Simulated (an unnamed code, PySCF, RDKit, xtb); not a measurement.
**C2H4B+: a search for the lowest isomer**

Task: start from the formula C2H4B+ (charge +1), draw up candidate structures, narrow them down in stages, and characterise the one that lies lowest at 400 K.

Plan: many cheap relaxations first (GFN2-xTB), then density-functional screening, relaxation at PBE0-D3(BJ)/pcseg-1, vibrations and a final energy. The numbers are computed, not measured.

4 further runs of the same task are left out: 4 set aside as unsound or not needed.

## 1. Drawing up candidates

All bonding patterns within simple valence rules are listed by program: one Lewis structure each, at most two rings and one unusual centre or charged pair. O–O, O–halogen and N–halogen bonds and N–N–N chains are not drawn. That gives 12 candidates.

```
label              SMILES     spin
 c035           B1[CH+]C1  singlet
 c040            [BH+]C=C  singlet
 c119            [CH+]=BC  singlet
 c121             [B+]=CC  singlet
 c145            BC=[CH+]  singlet
 c179            [B+]1CC1  singlet
 c253             B=[C+]C  singlet
 c523  [BH2-]1[CH+][CH+]1  singlet
 c722             B[C+]=C  singlet
 c777    [BH3-][C+]=[CH+]  singlet
 c833           C=B[CH2+]  singlet
 c921   [CH+]=[BH-][CH2+]  singlet
```

Candidates are built by distance geometry, with a force field where one applies, in up to four conformers (letters a to d). 4 starts with atoms placed at random are added, to find patterns that the rules miss.

## 2. First filter: tight binding

All 16 starts are relaxed the same way. One of them, c944 (atoms placed at random), in full:

Contents of start.xyz:

```xyz
7
c944
C     -0.008180     1.301680    -0.831630
C      0.957640    -0.266420    -0.789790
B      0.007530     0.213250     1.194620
H      1.378740     0.017830     1.645330
H      1.401420     0.537990    -0.876650
H      0.906530    -0.517680     0.429460
H      0.379330    -0.475450    -1.514530
```

On the command line:

```
xtb start.xyz --gfn 2 --opt --chrg 1
```

Standard output, cut to the lines that bear on the results:

```text
* xtb version 6.7.1
[...]
          :  # basis functions                  16          :
[...]
          :  # electrons                        14          :
[...]
          :  Hamiltonian                  GFN2-xTB          :
[...]
          :  net charge                          1          :
          :  unpaired electrons                  0          :
[...]
   *** convergence criteria satisfied after 16 iterations ***
[...]
   *** GEOMETRY OPTIMIZATION CONVERGED AFTER 62 ITERATIONS ***
[...]
   *** convergence criteria satisfied after 3 iterations ***
[...]
         ::                     SUMMARY                     ::
         :::::::::::::::::::::::::::::::::::::::::::::::::::::
         :: total energy              -6.991102686897 Eh    ::
         :: gradient norm              0.000686086531 Eh/a0 ::
         :: HOMO-LUMO gap              3.175903610822 eV    ::
         ::.................................................::
         :: SCC energy                -7.149291412051 Eh    ::
         :: -> isotropic ES            0.122609284203 Eh    ::
         :: -> anisotropic ES         -0.021027723222 Eh    ::
         :: -> anisotropic XC          0.011163172448 Eh    ::
         :: -> dispersion             -0.001533553844 Eh    ::
         :: repulsion energy           0.158188725153 Eh    ::
         :: add. restraining           0.000000000000 Eh    ::
         :: total charge               1.000000000000 e     ::
         :::::::::::::::::::::::::::::::::::::::::::::::::::::
[...]
         7        2.0000           -0.6670737             -18.1520 (HOMO)
         8                         -0.5503614             -14.9761 (LUMO)
[...]
     #   Z          covCN         q      C6AA      α(0)
     1   6          1.887     0.076    29.217     8.730
     2   6          2.830    -0.020    28.496     8.748
     3   5          2.786     0.212    18.114     7.115
     4   1          0.940     0.131     1.525     1.931
     5   1          0.925     0.234     0.940     1.516
     6   1          0.940     0.131     1.522     1.929
     7   1          0.925     0.235     0.937     1.514
[...]
     #   Z sym  total        # sym  WBO       # sym  WBO       # sym  WBO
 ---------------------------------------------------------------------------
     1   6      3.798 --     2      2.150     3      1.339
     2   6      3.954 --     1      2.150     5      0.829     7      0.827
                             3      0.120
     3   5      3.166 --     1      1.339     4      0.832     6      0.830
                             2      0.120
     4   1      0.983 --     3      0.832
     5   1      0.945 --     2      0.829
     6   1      0.983 --     3      0.830
     7   1      0.945 --     2      0.827
 ---------------------------------------------------------------------------
[...]
molecular dipole:
                 x           y           z       tot (Debye)
 q only:        1.357       0.248      -0.362
   full:        1.359       0.289      -0.564       3.812
molecular quadrupole (traceless):
[...]
          | TOTAL ENERGY               -6.991102686897 Eh   |
          | GRADIENT NORM               0.000686086531 Eh/α |
          | HOMO-LUMO GAP               3.175903610822 eV   |
           -------------------------------------------------
[...]
```

## 3. Distinct minima at GFN2-xTB

13 of the 16 relaxations converged; 4 ended on a minimum already found. 9 distinct structures remain:

```
label             start        SMILES after     spin  energy (kcal/mol)
c722a  drawn and random             B[C+]=C  singlet                0.0
 c866  random and drawn           B1[CH+]C1  singlet                1.7
c523a             drawn  [BH2-]1[CH+][CH+]1  singlet                1.7
c040a             drawn            [BH+]C=C  singlet                2.3
 c116            random            BC=[CH+]  singlet               16.3
 c527  random and drawn           C=B[CH2+]  singlet               16.9
c777a             drawn    [BH3-][C+]=[CH+]  singlet               28.0
c179a             drawn            [B+]1CC1  singlet               31.3
c119a             drawn            [CH+]=BC  singlet               55.2
```

## 4. Second filter: single points

A choice of the minima (the low ones first, few conformers of a pattern, up to a cap) and the lowest that fell apart get a single point at r2SCAN-D4/def2-SVP on the tight-binding geometry, and one at HF/STO-3G for comparison. The lowest singlets are also tried as triplets at the same geometry (label ending in t). The first, c722a:

Contents of input.yaml:

```yaml
crystal:
  periodic: [false, false, false]
  atoms:
    - {symbol: C, position_ang: [-1.859385, 0.547924, -0.855895]}
    - {symbol: C, position_ang: [-1.636188, 1.660216, -0.276973]}
    - {symbol: B, position_ang: [-2.106906, -0.715405, -1.513457]}
    - {symbol: H, position_ang: [-3.154543, -1.231971, -1.489666]}
    - {symbol: H, position_ang: [-1.266148, -1.278568, -2.098236]}
    - {symbol: H, position_ang: [-0.671311, 2.168982, -0.277455]}
    - {symbol: H, position_ang: [-2.387167, 2.219299, 0.282826]}
basis:
  gaussian:
    orbitals: def2-SVP
total_charge: 1
hamiltonian:
  xc: {name: r2SCAN}
  dispersion: d4
scf:
  lower_state_search: off
```

On the command line:

```
dft run input.yaml --threads 1 --pin off --max-ram 2610MiB --events-out events.jsonl --progress --plain --runs-dir runs
```

Standard output, cut to the lines that bear on the results:

```text
Warning: RAYON_NUM_THREADS=1 ignored (pool sized by the plan → 1); use --threads N
Functional definition: r2SCAN
  name "r2SCAN"
[...]
702 factors; their error is unknown
[...]
mean field -2800.25359778 eV, -102.9074216383 hartree, gradient 1.3e-6 eV, S^2 0.000000; 0 other end points of the search recorded, 0 dependent functions left out
reference -2800.25360602 eV, -102.9074219410 hartree; 10, 10 occupied and 52, 52 virtual orbitals, 702 factors
Total energy: -2800.26885555 eV, -102.9079823511 hartree
Checks for a lower state left out: stability, starts, cluster_reference, orbital_swaps, neighbouring_geometries, increment
```

It took 1.1 s on 1 thread of Arm Neoverse V2, shared host.

Relative energies in kcal/mol, each column from its lowest structure that stays in one piece:

```csv
label,SMILES,spin,GFN2-xTB,HF/STO-3G,r2SCAN-D4/def2-SVP
c866,B1[CH+]C1,singlet,1.7,19.3,0.0
c040a,[BH+]C=C,singlet,2.3,0.0,2.2
c527,C=B[CH2+],singlet,16.9,17.9,13.0
c523a,[BH2-]1[CH+][CH+]1,singlet,1.7,32.1,13.8
c722a,B[C+]=C,singlet,0.0,14.7,20.4
c527t,C=B[CH2+],triplet,–,–,31.5
c179a,[B+]1CC1,singlet,31.3,40.8,33.0
c116,BC=[CH+],singlet,16.3,33.3,40.9
c777a,[BH3-][C+]=[CH+],singlet,28.0,99.2,55.1
c040at,[BH+]C=C,triplet,–,–,68.8
c866t,B1[CH+]C1,triplet,–,–,118.4
```

## 5. Relaxing the best candidates

4 candidates are relaxed at PBE0-D3(BJ)/pcseg-1 (chosen among the lowest in one piece). The first, c866:

Contents of input.yaml:

```yaml
crystal:
  periodic: [false, false, false]
  atoms:
    - {symbol: C, position_ang: [-0.599183, -0.890183, 0.322681]}
    - {symbol: C, position_ang: [-0.772568, 0.443117, 0.185763]}
    - {symbol: B, position_ang: [0.719525, -0.279653, 0.480631]}
    - {symbol: H, position_ang: [-1.652856, 1.043992, -0.000502]}
    - {symbol: H, position_ang: [-1.265237, -1.728306, 0.288343]}
    - {symbol: H, position_ang: [0.158634, 1.108240, 0.276517]}
    - {symbol: H, position_ang: [1.857385, -0.203209, 0.653648]}
basis:
  gaussian:
    orbitals: pcseg-1.json
total_charge: 1
hamiltonian:
  xc: pbe0
  dispersion: d3bj
scf:
  lower_state_search: off
relax:
  f_tol: 0.003
```

The basis set pcseg-1 is read from a file made from the Basis Set Exchange's data (not shown).

On the command line:

```
dft run input.yaml --threads 1 --pin off --max-ram 2610MiB --events-out events.jsonl --progress --plain --runs-dir runs
```

Standard output, cut to the lines that bear on the results:

```text
Warning: RAYON_NUM_THREADS=1 ignored (pool sized by the plan → 1); use --threads N
[...]
Functional definition: PBE0
  name "PBE0"
[...]
721 factors; integrals over basis functions are off by at most 4.4e-4 eV
[...]
mean field -2800.78408238 eV, -102.9269165878 hartree, gradient 7.5e-6 eV, S^2 0.000000; 0 other end points of the search recorded, 0 dependent functions left out
[...]
reference -2800.78410472 eV, -102.9269174087 hartree; 10, 10 occupied and 52, 52 virtual orbitals, 721 factors
relax step   1: F+E_penalty+E_count = -2800.86184052 eV  Δ(F+E_penalty+E_count) = +0.000e0 eV  max|allowed force component| = 1.960e0 eV/Å  Δτ_max = 0.0000 Å  (12 SCF iters, accepted)
[...]
relax step   4: F+E_penalty+E_count = -2800.96565321 eV  Δ(F+E_penalty+E_count) = -9.801e-4 eV  max|allowed force component| = 1.813e-1 eV/Å  Δτ_max = 0.0171 Å  (17 SCF iters, accepted)
[...]
relax step  13: F+E_penalty+E_count = -2800.96847454 eV  Δ(F+E_penalty+E_count) = -4.064e-7 eV  max|allowed force component| = 6.447e-4 eV/Å  Δτ_max = 0.0002 Å  (9 SCF iters, accepted)
Total energy: -2800.96849669 eV, -102.9336936889 hartree
Atom 0 at    -0.605422    -0.904388     0.323759 Å, force    -0.000299    -0.000071     0.000070 eV/Å
Atom 1 at    -0.759260     0.424491     0.189914 Å, force     0.000645     0.000186    -0.000195 eV/Å
Atom 2 at     0.712367    -0.367599     0.486497 Å, force    -0.000153    -0.000020    -0.000106 eV/Å
Atom 3 at    -1.620457     1.077047     0.000679 Å, force    -0.000224    -0.000024     0.000097 eV/Å
Atom 4 at    -1.302207    -1.735314     0.282848 Å, force     0.000004    -0.000063     0.000009 eV/Å
Atom 5 at     0.170317     1.087539     0.281231 Å, force    -0.000056    -0.000175     0.000061 eV/Å
Atom 6 at     1.850363    -0.087778     0.642153 Å, force     0.000084     0.000165     0.000065 eV/Å
Dipole moment:     0.071546     0.225644    -0.007397 e Å
Checks for a lower state left out: stability, starts, cluster_reference, orbital_swaps, neighbouring_geometries, increment
```

Run time: 14 s. Hardware: 1 thread of Arm Neoverse V2, shared host.

Energy change by step (eV): 0.0000, -0.0795, -0.1028, -0.1038, -0.1056, -0.1062, -0.1066, -0.1065, -0.1066, -0.1066, -0.1066, -0.1066, -0.1066.

After the run. Bond lengths: C1–C2 1.344 Å, C1–B3 1.432 Å, C2–B3 1.697 Å, C2–H4 1.097 Å, C1–H5 1.085 Å, C2–H6 1.145 Å, B3–H7 1.182 Å. Some angles: C1–C2–B3 54.7°, C2–C1–B3 75.3°, C1–B3–C2 50.0°, C1–C2–H4 134.0°, C1–C2–H6 118.1°, B3–C2–H4 171.3°, B3–C2–H6 63.4°, C2–C1–H5 132.8°, B3–C1–H5 151.9°, C1–B3–H7 171.6°.

## 6. Ranking at PBE0-D3(BJ)/pcseg-1

```
label     spin  r2SCAN-D4/def2-SVP (kcal/mol)  PBE0-D3(BJ)/pcseg-1, relaxed (kcal/mol)   time
c040a  singlet                            2.2                                      0.0   11 s
 c866  singlet                            0.0                                      0.7   14 s
c523a  singlet                           13.8                                     15.7  7.5 s
 c527  singlet                           13.0                                     16.4  7.5 s
```

c040a: Bond lengths: C1–C2 1.360 Å, C1–B3 1.445 Å, B3–H4 1.182 Å, C1–H5 1.097 Å, C2–H6 1.092 Å, C2–H7 1.092 Å. Angles: C2–C1–B3 120.8°, C1–C2–H6 120.5°, C1–C2–H7 122.9°, C2–C1–H5 120.3°, B3–C1–H5 118.9°, C1–B3–H4 179.5°, H6–C2–H7 116.5°.

c866: Bond lengths: C1–C2 1.344 Å, C1–B3 1.432 Å, C2–B3 1.697 Å, C2–H4 1.097 Å, C1–H5 1.085 Å, C2–H6 1.145 Å, B3–H7 1.182 Å. Some angles: C1–C2–B3 54.7°, C2–C1–B3 75.3°, C1–B3–C2 50.0°, C1–C2–H4 134.0°, C1–C2–H6 118.1°, B3–C2–H4 171.3°, B3–C2–H6 63.4°, C2–C1–H5 132.8°, B3–C1–H5 151.9°, C1–B3–H7 171.6°.

c523a: Bond lengths: C1–C2 1.245 Å, C1–B3 1.620 Å, C2–B3 1.620 Å, B3–H4 1.194 Å, B3–H5 1.194 Å, C1–H6 1.085 Å, C2–H7 1.085 Å. Some angles: C1–C2–B3 67.4°, C2–C1–B3 67.4°, C1–B3–C2 45.2°, C1–C2–H7 164.7°, B3–C2–H7 127.9°, C2–C1–H6 164.7°, B3–C1–H6 127.9°, C1–B3–H4 143.7°, C1–B3–H5 98.5°, C2–B3–H4 98.5°.

c527: Bond lengths: C1–B3 1.425 Å, C2–B3 1.425 Å, C2–H4 1.096 Å, C2–H5 1.096 Å, C1–H6 1.096 Å, C1–H7 1.096 Å. Angles: C1–B3–C2 180.0°, B3–C1–H6 122.3°, B3–C1–H7 122.3°, B3–C2–H4 122.3°, B3–C2–H5 122.3°, H6–C1–H7 115.4°, H4–C2–H5 115.4°.

## 7. Harmonic analysis of the finalists

The lowest few in one piece go on as finalists (c527 drops out). Harmonic vibrations at PBE0-D3(BJ)/pcseg-1 test each finalist and give the zero-point energy and the thermal terms. The first, c040a:

Contents of input.yaml:

```yaml
crystal:
  periodic: [false, false, false]
  atoms:
    - symbol: C
      position_ang: [-2.070334, 0.555367, -1.353663]
    - symbol: C
      position_ang: [-1.398486, 1.321606, -0.452807]
    - symbol: B
      position_ang: [-2.400316, -0.819586, -1.055107]
    - symbol: H
      position_ang: [-2.665486, -1.942864, -0.801605]
    - symbol: H
      position_ang: [-2.371076, 0.974338, -2.322424]
    - symbol: H
      position_ang: [-1.151176, 2.360228, -0.682704]
    - symbol: H
      position_ang: [-1.079103, 0.948959, 0.522365]
basis:
  gaussian:
    orbitals: pcseg-1.json
total_charge: 1
hamiltonian:
  xc: pbe0
  dispersion: d3bj
scf:
  lower_state_search: off
phonons: {}
```

The basis set pcseg-1 is read from a file made from the Basis Set Exchange's data (not shown).

On the command line:

```
dft run input.yaml --threads 1 --pin off --max-ram 2610MiB --events-out events.jsonl --progress --plain --runs-dir runs
```

Standard output, cut to the lines that bear on the results:

```text
Warning: RAYON_NUM_THREADS=1 ignored (pool sized by the plan → 1); use --threads N
Functional definition: PBE0
  name "PBE0"
[...]
722 factors; integrals over basis functions are off by at most 2.9e-4 eV
[...]
mean field -2800.91237797 eV, -102.9316313636 hartree, gradient 3.5e-6 eV, S^2 0.000000; 0 other end points of the search recorded, 0 dependent functions left out
[...]
reference -2800.91240099 eV, -102.9316322097 hartree; 10, 10 occupied and 52, 52 virtual orbitals, 722 factors
[...]
722 factors; integrals over basis functions are off by at most 2.9e-4 eV
mean field -2800.91230267 eV, -102.9316285967 hartree, gradient 1.3e-6 eV, S^2 0.000000; 0 other end points of the search recorded, 0 dependent functions left out
[...]
reference -2800.91232570 eV, -102.9316294428 hartree; 10, 10 occupied and 52, 52 virtual orbitals, 722 factors
[...]
722 factors; integrals over basis functions are off by at most 2.9e-4 eV
[...]
Total energy: -2801.00038737 eV, -102.9348656496 hartree
Atom 0 at    -2.070334     0.555367    -1.353663 Å, force    -0.000039     0.000186    -0.000324 eV/Å
Atom 1 at    -1.398486     1.321606    -0.452807 Å, force     0.000034    -0.000327     0.000407 eV/Å
Atom 2 at    -2.400316    -0.819586    -1.055107 Å, force     0.000282     0.000374     0.000313 eV/Å
Atom 3 at    -2.665486    -1.942864    -0.801605 Å, force    -0.000039     0.000099    -0.000102 eV/Å
Atom 4 at    -2.371076     0.974338    -2.322424 Å, force    -0.000028    -0.000126     0.000042 eV/Å
Atom 5 at    -1.151176     2.360228    -0.682704 Å, force    -0.000154     0.000086    -0.000368 eV/Å
Atom 6 at    -1.079103     0.948959     0.522365 Å, force    -0.000056    -0.000292     0.000031 eV/Å
Dipole moment:    -0.120924    -0.414317     0.042951 e Å
Vibrations: 197.01 391.99 793.06 794.51 958.56 1005.33 1102.02 1135.75 1290.83 1470.60 1633.02 2894.26 3144.48 3171.86 3279.71 cm⁻¹, zero-point energy 1.442122 eV
Checks for a lower state left out: stability, starts, cluster_reference, orbital_swaps, neighbouring_geometries, increment
```

It took 38 s on 1 thread of Arm Neoverse V2, shared host.

## 8. Thermal terms of the finalists

At 400 K and 1 atm, ideal gas, rigid rotor and harmonic oscillator:

```csv
label,SMILES,spin,point group,lowest mode (cm⁻¹),zero-point (kcal/mol),G − E (kcal/mol)
c040a,[BH+]C=C,singlet,Cs,197,33.3,11.2
c866,B1[CH+]C1,singlet,Cs,360,32.7,11.1
c523a,[BH2-]1[CH+][CH+]1,singlet,C2v,327,31.0,9.8
```

## 9. Energies at the top level

Single points at CCSD(T)/def2-TZVPP on the refined geometries decide the order.

c040a, CCSD(T)/def2-TZVPP:

Contents of input.yaml:

```yaml
crystal:
  periodic: [false, false, false]
  atoms:
    - {symbol: C, position_ang: [-2.070334, 0.555367, -1.353663]}
    - {symbol: C, position_ang: [-1.398486, 1.321606, -0.452807]}
    - {symbol: B, position_ang: [-2.400316, -0.819586, -1.055107]}
    - {symbol: H, position_ang: [-2.665486, -1.942864, -0.801605]}
    - {symbol: H, position_ang: [-2.371076, 0.974338, -2.322424]}
    - {symbol: H, position_ang: [-1.151176, 2.360228, -0.682704]}
    - {symbol: H, position_ang: [-1.079103, 0.948959, 0.522365]}
basis:
  gaussian: {orbitals: def2-TZVPP}
total_charge: 1
correlation: {method: ccsd_t, frozen_orbitals: {H: 0, C: 1, B: 1}}
```

On the command line:

```
dft run input.yaml --threads 1 --pin off --max-ram 2610MiB --events-out events.jsonl --progress --plain --runs-dir runs
```

Standard output, cut to the lines that bear on the results:

```text
Warning: RAYON_NUM_THREADS=1 ignored (pool sized by the plan → 1); use --threads N
Functional definition: HF
  name "HF"
[...]
877 factors; integrals over basis functions are off by at most 8.8e-4 eV
[...]
mean field -2787.93642301 eV, -102.4547738145 hartree, gradient 5.9e-6 eV, S^2 0.000000; 0 other end points of the search recorded, 0 dependent functions left out
3 core orbitals not correlated: weight in the atoms' cores, before any rotation towards them, 1.000 or more for the frozen orbitals, at most 0.000 for the correlated occupied ones
reference -2787.93642301 eV, -102.4547738145 hartree; 7, 7 occupied and 139, 139 virtual orbitals, 877 factors
second order -10.31087789 eV of doubles, -0.00000000 eV of singles
cycle   1  -10.76287676 eV  change   -4.5e-1 eV  update   7.8e-2
[...]
cycle  10  -11.14126243 eV  change    1.0e-5 eV  update   8.6e-6
perturbative correction -0.50208881 eV, -0.0184514235 hartree
Total energy: -2799.57977426 eV, -102.8826590807 hartree
```

Wall time 19 s (1 thread of Arm Neoverse V2, shared host); peak memory 0.94 GiB.

## 10. c866 at CCSD(T)/def2-TZVPP

Contents of input.yaml:

```yaml
crystal:
  periodic: [false, false, false]
  atoms:
    - {symbol: C, position_ang: [-0.605422, -0.904388, 0.323759]}
    - {symbol: C, position_ang: [-0.759260, 0.424491, 0.189914]}
    - {symbol: B, position_ang: [0.712367, -0.367599, 0.486497]}
    - {symbol: H, position_ang: [-1.620457, 1.077047, 0.000679]}
    - {symbol: H, position_ang: [-1.302207, -1.735314, 0.282848]}
    - {symbol: H, position_ang: [0.170317, 1.087539, 0.281231]}
    - {symbol: H, position_ang: [1.850363, -0.087778, 0.642153]}
basis:
  gaussian: {orbitals: def2-TZVPP}
total_charge: 1
correlation: {method: ccsd_t, frozen_orbitals: {H: 0, C: 1, B: 1}}
```

On the command line:

```
dft run input.yaml --threads 1 --pin off --max-ram 2610MiB --events-out events.jsonl --progress --plain --runs-dir runs
```

Standard output, cut to the lines that bear on the results:

```text
Warning: RAYON_NUM_THREADS=1 ignored (pool sized by the plan → 1); use --threads N
Functional definition: HF
  name "HF"
[...]
874 factors; integrals over basis functions are off by at most 1.4e-3 eV
[...]
mean field -2787.56475259 eV, -102.4411151784 hartree, gradient 1.8e-6 eV, S^2 0.000000; 0 other end points of the search recorded, 0 dependent functions left out
3 core orbitals not correlated: weight in the atoms' cores, before any rotation towards them, 1.000 or more for the frozen orbitals, at most 0.000 for the correlated occupied ones
reference -2787.56475259 eV, -102.4411151784 hartree; 7, 7 occupied and 139, 139 virtual orbitals, 874 factors
second order -10.72130267 eV of doubles, -0.00000000 eV of singles
cycle   1  -11.07745150 eV  change   -3.6e-1 eV  update   7.0e-2
[...]
cycle   9  -11.42461843 eV  change    5.9e-6 eV  update   6.3e-6
perturbative correction -0.53092408 eV, -0.0195111000 hartree
Total energy: -2799.52029509 eV, -102.8804732617 hartree
```

It took 18 s on 1 thread of Arm Neoverse V2, shared host; peak memory 0.95 GiB.

(Continued in part 2 of 2.)
